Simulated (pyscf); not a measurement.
PySCF, gas phase, ωB97X-D3(BJ)/def2-SVP geometries.

### Question
`[CH]12[CH]3[CH]1[CH]23` -> `[C]1[CH]2[CH2][CH]12` [singlet]
Surface: singlet. Broken: C–C, C–H. Formed: C–H. Give ΔE‡ and ΔE from M06-2X/def2-TZVP, relative to the reactant's lowest minimum found.

### Answer
ΔE‡ = 1.60 eV, ΔE = -0.02 eV. CCSD(T)/def2-TZVPP + ΔMP2(QZVPP) gives 1.48 eV and -0.41 eV. Zero-point energy shifts the barrier by -0.10 eV. It is a rearrangement, with an imaginary mode of 966i cm⁻¹. cyclic C₄H₄ (SMILES C12C3C1C23) lies 2.47 eV over its isomer HC≡C–CH=CH₂, and others may lie lower still (electronic energy, ωB97M-D3(BJ)). cyclic C₄H₄ (SMILES [C]1C2CC12) [singlet] lies 2.08 eV over its isomer HC≡C–CH=CH₂, and others may lie lower still (electronic energy, ωB97M-D3(BJ)). One saddle was located; it need not be the lowest between these sides. The CCSD(T) − MP2 part came from the unnamed code, without density fitting, on the same reference.
